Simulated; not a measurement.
Stretching the N1–H2 bond in NH2 (SMILES [NH2]) (multiplicity 2 held, fragments rigid). Energies count from the point at 1.028 Å.
Geometry at that point (charge 0, multiplicity 2):
```xyz
3

N     -0.001     0.142     0.000
H     -0.804    -0.500     0.000
H      0.808    -0.493     0.000
```

Restricted levels (R-, RO-) in cc, def2 and unpolarised 6-31G sets keep to the state of the molecule at rest. U- levels take the lowest unrestricted solution at each point, which mixes spins at long bonds. Active spaces are followed from a long bond inwards. Left out are points that failed, MP2 points that dive below the minimum, coupled-cluster points behind a jump of the amplitudes or a sharp parting from full CI or MRCI, small-basis points behind a change of solution, and semi-empirical points at long bonds. Levels need not reach the same state.

Frozen-core correlation.

Programs: an electronic-structure code. Values without a source in brackets are computed.

Energies in kJ/mol.

| R (Å) | U-HF/cc-pVTZ | RO-PBE/cc-pVTZ | RO-SCS-MP2/cc-pVTZ | RO-CCSD/cc-pVTZ | FIC-NEVPT4(SD) on CASSCF(3,3)/cc-pVTZ | FIC-MRCISD+Q on CASSCF(3,3)/cc-pVTZ |
|---|---|---|---|---|---|---|
| 0.823 | 118 | 138 | 128 | 129 | 130 | 130 |
| 0.926 | 18 | 29 | 23 | 24 | 25 | 25 |
| 1.028 | 0 | 0 | 0 | 0 | 0 | 0 |
| 1.131 | 25 | 13 | 19 | 18 | 17 | 17 |
| 1.234 | 71 | 48 | 60 | 57 | 55 | 56 |
| 1.388 | 153 | 116 | 136 | 131 | 126 | 127 |
| 1.543 | 216 | 188 | 215 | 204 | 196 | 197 |
| 1.800 | 259 | 295 | 332 | 306 | 290 | 291 |
| 2.057 | 271 | 382 | 423 | 373 | 347 | 348 |
| 2.365 | 274 | 459 | 497 | 402 | 379 | 380 |
| 2.777 | 275 | 527 | 543 | left out | 393 | 394 |
| 3.291 | 275 | 576 | 535 | left out | 397 | 398 |

Doubts at one or more of the structures used: a spin-contaminated determinant (U-HF/cc-pVTZ); a restricted determinant that unrestricted orbitals would lower (RO-PBE/cc-pVTZ, RO-SCS-MP2/cc-pVTZ, RO-CCSD/cc-pVTZ); other coupled-cluster roots lie near (RO-CCSD/cc-pVTZ); T1 above 0.05 (RO-CCSD/cc-pVTZ).
